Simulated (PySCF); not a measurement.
Compound: cis-1,2-dichloroethene, C2H2Cl2.
SMILES with atom numbers: `[Cl:1]/[CH:2]=[CH:3]\[Cl:4]` (hydrogens: H5 on C2; H6 on C3)

Structure optimised with GFN2-xTB, isolated species.

Question: What internal coordinates does the optimisation give?

Answer: 
```tsv
bond	length (bohr)	order
Cl1–C2, C3–Cl4	3.236	single
C2=C3	2.504	double
C2–H5, C3–H6	2.038	single
```

Bonds in one row agree within 0.02 bohr and their mean is given. Orders are formal, as drawn. A selection of angles:
```tsv
angle	degrees
Cl1–C2–C3	123.7
Cl1–C2–H5	114.6
C3–C2–H5	121.7
```

Dihedral angles: Cl1–C2–C3–Cl4 0° (synperiplanar).

The 4 heavy atoms lie in one plane (0.000 Å rms).

Point group: C2v (tolerance 0.08 Å). No GFN2-xTB frequencies stand behind this structure, so it isn't proved a minimum.

These are computed values.


CHF3O.
Numbering: `[OH:1][C:2]([F:3])([F:4])[F:5]` (hydrogens: H6 on O1)

Computed, not measured: PBE0-D3(BJ)/def2-SVP geometry optimisation, gas phase in PySCF.

Q: List the bond lengths, angles and torsions at this level.

A: 
```
        bond  length (Å)
       O1–C2       1.338
C2–F3, C2–F5       1.337
       C2–F4       1.318
       O1–H6       0.966
```

Bonds in one row agree within 0.01 Å and their mean is given. A selection of angles:
```
   angle  degrees
C2–O1–H6    109.0
O1–C2–F3    112.1
O1–C2–F4    108.7
F3–C2–F4    108.7
F3–C2–F5    106.5
```

Dihedral angles: H6–O1–C2–F3 58° (synclinal).

O1 (alcohol oxygen) is bent (angle 109.0°).

Not checked by PBE0-D3(BJ)/def2-SVP frequencies.

Hardware: Arm Neoverse N1, one thread, no GPU, shared host. Cost: 22 s of wall time, 0.31 GiB resident at most. That covers the optimisation of the geometry.


Species: SnClBr3.
Bonds: Sn1–Cl2, Sn1–Br3, Sn1–Br4, Sn1–Br5.

Method used: PBE0-D3(BJ)/def2-SVP geometry optimisation, gas phase, def2 core potentials past Kr (PySCF 2.14.0).

What internal coordinates does the optimisation give?

```tsv
bond	length (Å)
Sn1–Cl2	2.326
Sn1–Br3, Sn1–Br4, Sn1–Br5	2.459
```

Bonds in one row agree within 0.01 Å and their mean is given. A selection of angles:
```tsv
angle	degrees
Cl2–Sn1–Br3	109.3
Br3–Sn1–Br4	109.7
```

Sn1 (tin bonded to 3 Br and Cl) is tetrahedral (angles from 108.8° to 110.5°). All 3 Br–Sn bonds measure 2.457 to 2.460 Å.

Point group: C3v (every atom within 0.08 Å of its image). No PBE0-D3(BJ)/def2-SVP frequencies stand behind this structure, so it isn't proved a minimum.
